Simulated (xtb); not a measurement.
xtb input:

```bash
xtb mol.xyz --gfn 2 --sp --chrg -1 --uhf 0
```
mol.xyz:
```
8

S     -0.00339682    -0.00829351     1.17788329
C      0.00170050     1.27084117    -0.10510870
C     -0.00115788    -1.20666460    -0.05900771
C      0.00485736     0.80468746    -1.38105410
C      0.00306320    -0.63891180    -1.30946501
H      0.00173214     2.28649150     0.27241401
H     -0.00306457    -2.25722682     0.20206005
H      0.00490248    -1.27628193    -2.19279362
```

Which total energy does the run end on?

-13.43224 Eh (GFN2-xTB).

It need not be the lowest isomer of its formula. Whether it binds its extra electron was not tested at this geometry.
